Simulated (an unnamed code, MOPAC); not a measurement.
Species: isobutene, C4H8 (charge 0, singlet). SMILES: C=C(C)C
Geometry: optimised at B3LYP-D3(BJ)/def2-TZVP (unnamed code).

Unscaled harmonic wavenumbers (cm⁻¹) in rising order, each level at its own minimum reached from this structure; the order of modes can differ between levels, and a negative number is imaginary. B3LYP-D3(BJ)/def2-TZVP (unnamed code): 172, 212, 383, 441, 442, 707, 819, 923, 964, 990, 1023, 1087, 1109, 1301, 1411, 1416, 1446, 1471, 1483, 1489, 1503, 1719, 3013, 3019, 3054, 3057, 3108, 3109, 3136, 3214.

PM3 (MOPAC): 91, 116, 409, 458, 467, 612, 944, 946, 971, 971, 985, 1034, 1068, 1321, 1331, 1385, 1394, 1396, 1399, 1416, 1474, 1879, 3069, 3070, 3076, 3078, 3139, 3141, 3169, 3170. Zero-point energy 67.2 against 67.5 kcal/mol; where all levels lie over 400 cm⁻¹, the wavenumbers are on average 0.996 times those of B3LYP-D3(BJ)/def2-TZVP.

HF/3-21G (unnamed code): 176, 212, 405, 477, 479, 779, 832, 1028, 1091, 1099, 1144, 1208, 1244, 1404, 1569, 1583, 1606, 1647, 1656, 1666, 1672, 1874, 3181, 3187, 3223, 3229, 3266, 3268, 3312, 3383. Zero-point energy 72.8 against 67.5 kcal/mol; where all levels lie over 400 cm⁻¹, the wavenumbers are on average 1.089 times those of B3LYP-D3(BJ)/def2-TZVP.
